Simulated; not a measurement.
## Strength of the Si–H bond: SiH2(CH3)Cl → SiH(CH3)Cl + H

Species: SiH2(CH3)Cl ((chlorosilyl)methane), singlet; SiH(CH3)Cl, doublet; H atom, doublet. 

Shapes, held fixed at every level: PBE0-D4/def2-TZVP. Programs: an electronic-structure code. The zero-point and thermal change to 298 K, harmonic and unscaled (PBE0-D4/def2-TZVP), is -18.7 kJ/mol.

```
                level                   kind  ΔH(298 K) (kJ/mol)  less CCSD(T)/CBS estimate core time (sum over the molecules)
     SPW92/def2-TZVPP                    LDA              +398.8                       +6.5                              6.1 s
    PBE-D4/def2-TZVPP                    GGA              +360.7                      -31.6                               10 s
   PBE0-D4/def2-TZVPP          global hybrid              +366.9                      -25.4                               13 s
r2SCAN0-D4/def2-TZVPP          global hybrid              +370.5                      -21.8                               21 s
       MP2/def2-TZVPP    perturbation theory              +375.4                      -16.9                                  –
      CCSD/def2-TZVPP  coupled cluster or CI              +385.0                       -7.3                                  –
 CCSD(T)/CBS estimate  coupled cluster or CI              +392.3                        0.0                            3.7 min
```

The highest level, CCSD(T)/CBS estimate, gives ΔH(298 K) = +392.3 kJ/mol; the levels span +360.7 to +398.8. The column of differences is taken from that level and isn't an error. No measured value is set beside it here. Open shells run unrestricted unless RO is named. The CBS estimate extrapolates MP2 from def2-TZVPP and def2-QZVPP and adds CCSD(T) − MP2 in the triple-zeta set, cores frozen. Core time is wall time times threads, on shared x86 and Arm servers, and rough.

Time and hardware: 17 of the runs behind this (inputs of 7 to 11 atoms) took 1.2 s to 7 min of wall time each (median 4 s), on 2 to 4 threads of AMD EPYC 7R13 or Intel Xeon Platinum 8488C (where recorded), plus one NVIDIA H100 GPU for one of the runs. Of these: PBE-D4/def2-TZVPP single point (3 runs, 7 to 11 atoms), 1.9 to 3.2 s each on 2 to 4 threads; PBE0-D4/def2-TZVP vibrational analysis (2 runs, 7 to 8 atoms), 68 to 74 s each on 2 threads. Each time covers all that its run computed. Some hosts and some GPUs were shared with other jobs. The program was a development build.
